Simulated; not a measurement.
How the elastic constant C11 of rhombohedral A7 As moves with the method

No measured elastic constant is used here.

| level (code) | value (GPa) | cell (Å³/atom) |
|---|---|---|
| LDA | [?] | 20.38 |
| PBE | [?] | 22.79 |
| PBEsol | 143 | 20.87 |
| revPBE, layers come apart | 62.7 | 45.76 |
| PBE-D3(BJ) | 144 | 20.90 |
| r²SCAN | 145 | 21.52 |

Task: What belongs in the gaps?

Result: 
- LDA, value (GPa): 151
- PBE, value (GPa): 116

LDA: LDA has no dispersion term either, though it tends to give short spacings of layers, chains or molecules. PBE, PBEsol, revPBE: the cell comes from a level without a dispersion term, which matters for the spacing of layers, chains or molecules. revPBE: the layers came apart on relaxing, so its value is that of almost unbound layers, spread over a cell with empty space between them, and not of bulk A7 As. PBE-D3(BJ): the dispersion coefficients are held fixed in the derivatives. Values are at the level's own relaxed cell; r²SCAN at the measured cell. Cutoffs differ between the levels. The program's density-functional and Hartree–Fock values are scalar-relativistic unless marked +SOC, with PAW data made under PBE.
